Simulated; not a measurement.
hcp Be

Calculation: PBE (PAW).

Settings: plane-wave cutoff 500 eV, 16×14×1 k mesh (along the axes of the cell as run), Fermi–Dirac smearing 0.1 eV, scalar-relativistic PAW data made under PBE.

Cell: relaxed at this level.

```
Property                               Result
----------------------------------  ---------
surface energy of the (11-20) face  2.11 J/m²
work function of the (11-20) face     3.82 eV
```

The slab of 24 atoms is relaxed and unreconstructed.

The result took about 18 core-minutes (a rough figure).
